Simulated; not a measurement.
We consider bcc Ta, described by PBE (PAW).

Numerical settings: plane-wave cutoff 500 eV, 18×18×1 k mesh (along the axes of the cell as run), Fermi–Dirac smearing 0.1 eV, scalar-relativistic PAW data made under PBE.

### Question
What does this level give for the surface energy of the (310) face and work function of the (310) face?

### Answer

- surface energy of the (310) face = 2.57 J/m²
- work function of the (310) face = 3.83 eV

The slab of 10 atoms is relaxed and unreconstructed.

Spin–orbit coupling is not included.

The program is a first-principles code.
